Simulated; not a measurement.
This script for a ladder of methods at one geometry of C3H2OS, SMILES C#CSC=O with the DFT code, driven from Python holds a mistake.

`methods_c3h2os.py`:
```python
"""One geometry of C3H2OS, method by method."""

from pathlib import Path

import dft as az
import numpy as np

BASIS = "cc-pVDZ"

geometry_ang = [
    ("C", (-1.7623, -0.6863, 0.7329)),
    ("C", (-0.7071, -0.1939, 0.8249)),
    ("S", (0.8216, 0.4462, 0.979)),
    ("C", (1.4324, 0.4702, -0.6964)),
    ("O", (0.665, 0.0743, -1.6459)),
    ("H", (-2.7921, -1.0257, 0.6157)),
]
mol = az.Crystal.molecule()
for symbol, xyz in geometry_ang:
    mol = mol.atom(symbol, xyz)

model = mol.calculation().basis(gaussian=BASIS)

print("functional    E (Ha)        dipole (D)   HOMO (eV)  LUMO (eV)")
for name in ["pbe0", "cam_b3lyp", "hf", "r2scan", "b3lyp", "lc_wpbe"]:
    r = model.functional(name).forces().orbitals().run(threads=1, pin="off", runs_dir="runs").report
    lines = Path(r["orbitals_path"]).read_text().splitlines()
    field_of = lambda key: [line.split("=")[1].strip() for line in lines if line.startswith(key)]
    orbitals = [(27.211386 * float(e), s, float(n)) for e, s, n in zip(field_of("Ene="), field_of("Spin="), field_of("Occup="))]
    homo = max(e for e, _, n in orbitals if n > 0.5)
    lumo = min(e for e, _, n in orbitals if n < 0.5)
    dipole = 4.803205 * np.linalg.norm(r["charge_distribution"]["dipole_moment_e_ang"])
    print(f"{name:10s} {r['free_energy_ev'] / 27.211386246:14.6f} {dipole:9.3f} {homo:11.3f} {lumo:10.3f}")
```

`python methods_c3h2os.py` gives:
```text
functional    E (Ha)        dipole (D)   HOMO (eV)  LUMO (eV)
pbe0          -587.827254     1.682      -5.502     -1.553
cam_b3lyp     -588.099166     1.670      -5.534     -0.265
hf            -586.425626     1.833      -5.372      2.612
r2scan        -588.060717     1.700      -5.399     -2.436
b3lyp         -588.201254     1.694      -5.438     -1.718
lc_wpbe       -587.918410     1.602      -5.644      0.867
```

The script ran to its end, but the result can't be trusted. Why?

The fault: an atom is missing. The correction:

```diff
--- before
+++ after
@@ -16,2 +16,3 @@
     ("H", (-2.7921, -1.0257, 0.6157)),
+    ("H", (2.4037, 0.8471, -0.8559)),
 ]
```

With that change:

`python methods_c3h2os.py` gives:
```text
functional    E (Ha)        dipole (D)   HOMO (eV)  LUMO (eV)
pbe0          -588.479027     1.319      -7.351     -1.563
cam_b3lyp     -588.750658     1.361      -8.531     -0.289
hf            -587.060059     1.666      -9.881      2.632
r2scan        -588.709370     1.290      -6.500     -2.464
b3lyp         -588.853483     1.361      -7.072     -1.731
lc_wpbe       -588.576156     1.261      -9.898      0.832
```

Notes:
- Total energies depend on the basis set; only differences at equal settings carry meaning.
- The geometry is a force-field or estimated start, not a minimum of this method, and the basis set is short of its limit. A lower total doesn't mark the better method: functionals have no common bound, and MP2 and coupled cluster aren't variational.
- b3lyp holds the VWN-RPA fit, as in Gaussian; the form of ORCA and Turbomole is b3lyp5.
- Levels such as HOMO and LUMO are orbital energies: with these approximate functionals they aren't the ionisation energy and electron affinity, and their gap isn't the fundamental gap.
- For Al to Cl the sets with a tight d function, cc-pV(X+d)Z, are usual.
- Run time: 18 s on 1 thread of Arm Neoverse V2, with other jobs on the host, peak memory 0.24 GiB.
